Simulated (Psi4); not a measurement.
# CHClF2 (difluorochloromethane): BP86/aug-cc-pVDZ (sweep point 4)

Aim: the vertical ionisation energy of CHClF2 (difluorochloromethane) at BP86/aug-cc-pVDZ (sweep point 4), from 2 runs. The job is set up through a Python script.

Program for the calculation: Psi4 1.11.

4 further runs of the same task are left out: 4 set aside as unsound or not needed.

### Step 1. The structure to begin with

The species is CHClF2 (5 atoms), meant as a singlet with charge 0. SMILES: `FC(F)Cl`. Geometry: relaxed at PBE0-D4/def2-TZVP.

Bond lengths: F1–C2 1.334 Å, C2–F3 1.334 Å, C2–Cl4 1.763 Å, C2–H5 1.090 Å. Angles: F1–C2–F3 108.3°, F1–C2–Cl4 109.7°, F3–C2–Cl4 109.7°, F1–C2–H5 110.0°, F3–C2–H5 110.0°, Cl4–C2–H5 109.0°.

### Step 2. A single-point energy at BP86/aug-cc-pVDZ (sweep point 4)

The input, run.py:

```python
import psi4

psi4.set_memory('1600 MB')
psi4.set_num_threads(1)
psi4.core.set_output_file('chclf2.out', False)

molecule = psi4.geometry("""
0 1
F      0.038900    -0.568100     1.222300
C      0.109400     0.023600     0.028300
F      0.844200    -0.745900    -0.776900
Cl    -1.511000     0.208900    -0.640800
H      0.568600     1.007800     0.125800
symmetry c1
""")

psi4.set_options({
    'basis': 'aug-cc-pVDZ',
    'reference': 'rks',
    'puream': True,
    'scf_type': 'pk',
    'dft_radial_points': 50,
    'dft_spherical_points': 194,
})

energy_value, wavefunction = psi4.energy("bp86", return_wfn=True)
print('E =', round(energy_value, 9))
```

Launch:

```sh
$ python run.py
```

chclf2.out:

```text
[...]
  Running in c1 symmetry.
[...]
  Nuclear repulsion =  168.406744960820134
[...]
  Multiplicity = 1
[...]
  Nalpha       = 21
  Nbeta        = 21
[...]
    Number of basis functions: 105
[...]
   @RKS iter   1:  -698.58872618701207   -3.30728e-02   4.08289e-03 DIIS/ADIIS
[...]
   @RKS iter   8:  -698.66781575315724   -6.22608e-08   6.76941e-07 DIIS
[...]
    Orbital Energies [Eh]
    ---------------------
    Doubly Occupied:
       1A   -100.764216     2A    -24.358205     3A    -24.358167
       4A    -10.139072     5A     -9.213526     6A     -7.037887
       7A     -7.026529     8A     -7.026393     9A     -1.212126
      10A     -1.149571    11A     -0.814830    12A     -0.647560
      13A     -0.543571    14A     -0.541007    15A     -0.503336
      16A     -0.406117    17A     -0.402682    18A     -0.384317
      19A     -0.341965    20A     -0.304124    21A     -0.303613
[...]
  @RKS Final Energy:  -698.66781575315724
   => Energetics <=
    Nuclear Repulsion Energy =            168.4067449608201343
    One-Electron Energy =               -1300.0459853921649938
    Two-Electron Energy =                 487.9445522025210948
    DFT Exchange-Correlation Energy =     -54.9731275243334068
    Empirical Dispersion Energy =           0.0000000000000000
    VV10 Nonlocal Energy =                  0.0000000000000000
    Total Energy =                       -698.6678157531572424
[...]
 Multipole Moments:
 ------------------------------------------------------------------------------------
     Multipole            Electronic (a.u.)      Nuclear  (a.u.)        Total (a.u.)
 ------------------------------------------------------------------------------------
 L = 1.  Multiply by 2.5417464519 to convert [e a0] to [Debye]
 Dipole X            :         -0.1145949            0.3419783            0.2273834
 Dipole Y            :         -1.1591920            1.6382840            0.4790920
 Dipole Z            :          0.0567518           -0.0079884            0.0487634
 Magnitude           :                                                    0.5325507
[...]
```

Standard output:

```text
E = -698.667815753
```

Wall time 4.2 s (1 thread of AMD EPYC 9R45 (Zen 5), shared host); peak memory 0.66 GiB.

### Step 3. The doublet cation at the same level

The input, run.py:

```python
import psi4

psi4.set_memory(1600000000)
psi4.set_num_threads(1)
psi4.set_output_file('output.dat', False)

m = psi4.geometry("""
1 2
F      0.038900    -0.568100     1.222300
C      0.109400     0.023600     0.028300
F      0.844200    -0.745900    -0.776900
Cl    -1.511000     0.208900    -0.640800
H      0.568600     1.007800     0.125800
symmetry c1
""")

options = {'basis': 'aug-cc-pVDZ', 'reference': 'uks', 'puream': True, 'scf_type': 'pk', 'dft_radial_points': 50, 'dft_spherical_points': 194, 'maxiter': 150}
psi4.set_options(options)

e = psi4.energy('BP86', molecule=m)
print('E =', round(e, 9))
```

Launch:

```sh
$ python run.py
```

output.dat:

```text
[...]
  Running in c1 symmetry.
[...]
  Nuclear repulsion =  168.406744960820134
[...]
  Multiplicity = 2
[...]
  Nalpha       = 21
  Nbeta        = 20
[...]
    Number of basis functions: 105
[...]
   @UKS iter   1:  -698.10638860995016    4.49265e-01   4.34443e-03 ADIIS/DIIS
[...]
   @UKS iter  16:  -698.21757949672940    1.27390e-08   3.33017e-07 DIIS
[...]
   @S^2 Observed:                7.517022072E-01
[...]
    Orbital Energies [Eh]
    ---------------------
    Alpha Occupied:
       1A   -101.119539     2A    -24.620096     3A    -24.620068
       4A    -10.419053     5A     -9.564246     6A     -7.391650
       7A     -7.382756     8A     -7.372349     9A     -1.470155
      10A     -1.405680    11A     -1.139013    12A     -0.925086
      13A     -0.812452    14A     -0.794726    15A     -0.785560
      16A     -0.668270    17A     -0.662700    18A     -0.637861
      19A     -0.634877    20A     -0.615587    21A     -0.601119
    Alpha Virtual:
      22A     -0.315964    23A     -0.216374    24A     -0.200792
      25A     -0.181672    26A     -0.150091    27A     -0.107335
[...]
  @UKS Final Energy:  -698.21757949672940
   => Energetics <=
    Nuclear Repulsion Energy =            168.4067449608201343
    One-Electron Energy =               -1287.8521908622783485
    Two-Electron Energy =                 475.8227589014178420
    DFT Exchange-Correlation Energy =     -54.5948924966890345
    Empirical Dispersion Energy =           0.0000000000000000
    VV10 Nonlocal Energy =                  0.0000000000000000
    Total Energy =                       -698.2175794967293996
[...]
 Multipole Moments:
 ------------------------------------------------------------------------------------
     Multipole            Electronic (a.u.)      Nuclear  (a.u.)        Total (a.u.)
 ------------------------------------------------------------------------------------
 L = 1.  Multiply by 2.5417464519 to convert [e a0] to [Debye]
 Dipole X            :         -0.7276507            0.3419783           -0.3856724
 Dipole Y            :         -0.6873204            1.6382840            0.9509637
 Dipole Z            :         -0.2320805           -0.0079884           -0.2400689
 Magnitude           :                                                    1.0539014
[...]
```

The script printed:

```text
E = -698.217579497
```

It took 6.3 s on 1 thread of AMD EPYC 9R45 (Zen 5), shared host; peak memory 0.66 GiB.

### Step 4. Results

At BP86/aug-cc-pVDZ (sweep point 4):

```
                                          quantity          value
                      singlet CHClF2: total energy  -698.66782 Eh
                     singlet CHClF2: dipole moment         1.35 D
                       singlet CHClF2: HOMO energy       -8.26 eV
                       singlet CHClF2: LUMO energy       -0.94 eV
                     singlet CHClF2: HOMO–LUMO gap        7.32 eV
                      doublet cation: total energy  -698.21758 Eh
doublet cation: HOMO energy (highest over α and β)      -16.12 eV
 doublet cation: LUMO energy (lowest over α and β)      -16.08 eV
                              doublet cation: ⟨S²⟩          0.752
vertical ionisation energy (to the doublet cation)      12.252 eV
```

**Reading.** The vertical ionisation energy comes to 12.25 eV (1182 kJ/mol). −ε(HOMO) before ionisation, 8.26 eV, is 3.99 eV below this ionisation energy.
